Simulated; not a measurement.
How the smallest direct gap on the k points sampled of tetragonal perovskite KNbO3 (high-temperature phase) moves with the method

No measured value is used here.

| level (code) | value (eV) | cell (Å³/atom) |
|---|---|---|
| LDA | 2.42 | 12.42 |
| PBEsol | 2.43 | 12.82 |
| r²SCAN | 2.91 | 12.99 |
| r²SCAN+rVV10 | 2.90 | 12.84 |
| dielectric-dependent PBEsol hybrid | 3.84 | 12.82 |
| HSE06 | 3.91 | 12.98 |
| PBE0 | 4.63 | 12.96 |
| r²SCAN0 | 4.98 | 12.72 |

At these levels the smallest gap is indirect and lower: LDA 1.58, PBEsol 1.57, r²SCAN 2.01, r²SCAN+rVV10 2.00, dielectric-dependent PBEsol hybrid 2.95, HSE06 2.96, PBE0 3.70, r²SCAN0 4.04 eV. Computed values are for a static lattice. Levels without +SOC have no spin–orbit coupling; where heavier elements are present it shifts gaps, mostly down, and can invert bands.  HSE06, PBE0, r²SCAN0: the relaxation could not lower the start's symmetry, so the cell can be a saddle point above a distorted one. Values are at the level's own relaxed cell; dielectric-dependent PBEsol hybrid at the PBEsol cell. Cutoffs and k meshes differ between the levels. The program's density-functional and Hartree–Fock values are scalar-relativistic unless marked +SOC, with PAW data made under PBE.

The program is a code for electronic structure.
